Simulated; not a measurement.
# MgNaH (singlet): inputs that go wrong at distance Mg2–H3 = 1.603 Å

2 inputs are run for MgNaH (singlet) as typed; the log has to tell whether the result can be used and what must change.

Computed with an electronic-structure code, Gaussian basis. Level: the settings change from run to run.

42 further runs of the same task are left out: 22 for a known fault of the program, 13 that didn't finish, 7 set aside as unsound or not needed.

## Step 1: What is computed

The geometry derives from a PBE0/def2-TZVP stationary point (not a proven minimum). One bond is set to the value named and the two fragments are kept rigid.

3 atoms, charge 0, spin multiplicity 1.

Atoms are counted from 1 here; the program's logs count them from 0.

Bond lengths: Na1–Mg2 3.016 Å, Mg2–H3 1.603 Å. Angles: Na1–Mg2–H3 180.0°.

## Step 2: Try 1

The input, in.yaml:

```yaml
crystal:
  periodic: [false, false, false]
  atoms:
    - {symbol: Na, position_ang: [0.000000, 0.000000, 2.545067]}
    - {symbol: Mg, position_ang: [0.000000, 0.000000, -0.471033]}
    - {symbol: H, position_ang: [0.000000, 0.000000, -2.074033]}
basis:
  gaussian: {orbitals: cc-pVDZ}
hamiltonian: {xc: r2scan}
correlation: {method: sc_nevpt2, electrons: valence, active_space: {window: {electrons: 2, orbitals: 2}}}
```

Started as:

```console
$ dft run in.yaml --threads 1 --pin off --events-out ev --progress --plain --max-ram 2393MiB
```

Standard output:

```text
Error: invalid value for `correlation.active_space`: it starts from restricted Hartree–Fock orbitals; set hamiltonian.xc: hf without magnetization.spin_polarized
```

Wall time 0.03 s (1 thread of Arm Neoverse V1, shared host).

Diagnosis: The run was refused. An active space is asked on a functional's orbitals. Fix: start from Hartree-Fock.

## Step 3: Try 2

The input, in.yaml:

```yaml
crystal:
  periodic: [false, false, false]
  atoms:
    - {symbol: Na, position_ang: [0.000000, 0.000000, 2.545067]}
    - {symbol: Mg, position_ang: [0.000000, 0.000000, -0.471033]}
    - {symbol: H, position_ang: [0.000000, 0.000000, -2.074033]}
basis:
  gaussian: {orbitals: def2-TZVP}
correlation: {method: fic_mrcisd_q, electrons: outside_noble_gas, active_space: {window: {electrons: 2, orbitals: 2}, states: [{multiplicity: 1, weights: [-1, 1]}]}}
```

Launched as before.

Standard output:

```text
Error: set 0 asks for 2 states and needs as many positive weights; it has [-1.0, 1.0]
```

It took 0.03 s on 1 thread of Arm Neoverse V1, shared host.

**Diagnosis.** The run was refused. The list of states asked for (weights, spin or count) can't be met. To mend it, mend what the message names.

## Step 4: How the runs ended

```
try                    level    ended                                                               cause    time
  1      NEVPT2(2,2)/cc-pVDZ  refused                 an active space is asked on a functional's orbitals  0.03 s
  2  MRCISD+Q(2,2)/def2-TZVP  refused  the list of states asked for (weights, spin or count) can't be met  0.03 s
```

2 refused.
